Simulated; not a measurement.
**Isomers**

Structures of C4H5 (charge -1), closed shell, relaxed at PBE0-D4/def2-TZVPD (vibrations not checked; lower isomers may exist, and structures with a doubtful reference or unclear bonds are left out). Basis: def2-TZVPPD; cores frozen in the correlated methods. B3LYP uses VWN-RPA correlation.

(1) Rank them by CCSD(T) energy, lowest first, and give each one's height above the lowest. Links in brackets join atoms within 1.22 times the sum of their covalent radii (1.1 for two metals). (To be estimated.)
A.
C₄H₅ ([CH3][C]1[C][CH2]1), total charge -1
```
9
angstrom
C -0.2489 1.4055 -0.6138
C 0.1779 0.1508 0.0354
C 1.1320 -0.5041 0.6591
C -0.2914 -1.1914 0.3658
H -0.5218 1.2532 -1.6691
H 0.5555 2.1539 -0.5798
H -1.1350 1.8420 -0.1283
H -0.9808 -1.3767 1.2043
H -0.3564 -1.9881 -0.3918
```
B.
C₄H₅ ([CH2][C][C][CH3]), total charge -1
```
9
angstrom
C -0.0683 1.8464 -0.9744
C -0.3691 0.6594 -0.4101
C -0.7298 -0.4433 0.0995
C 0.1094 -1.4661 0.7836
H 0.1822 1.9304 -2.0299
H -0.1100 2.7750 -0.4090
H 1.1878 -1.2141 0.8464
H 0.0363 -2.4417 0.2836
H -0.2385 -1.6461 1.8101
```
C.
C₄H₅ ([CH2][C]1[CH][CH2]1), total charge -1
```
9
angstrom
C -0.2186 1.2634 -0.8773
C 0.0286 0.3221 0.0684
C 0.6557 -0.2225 1.1595
C -0.2926 -1.0980 0.3754
H -1.0014 1.1210 -1.6170
H 0.3157 2.2117 -0.8917
H 1.7155 -0.3764 1.3381
H -1.2510 -1.3924 0.8224
H 0.0481 -1.8289 -0.3778
```

(2) Do PBE-D4, r2SCAN-D4, PBE0-D4, B3LYP-D4, wB97M-V, HF, MP2 give the same order? (Judge from chemistry; the calculation decides.)

T1 diagnostic: at most 0.017.

For scale, one of the runs: CCSD(T)/def2-TZVPPD, 233 basis functions, launched by `dft run in.yaml --threads 2 --pin off --events-out ev --progress --plain --max-ram 4352MiB`. Hardware: 2 CPU threads of an Arm Neoverse V2, shared host. Wall time 7.6 min; peak host memory 1.8 GiB.

Answers

(1) Computed: B (0.000 eV), C (0.609 eV), A (0.834 eV). Heights count from the lowest.

(2) The calculation gives: All do.
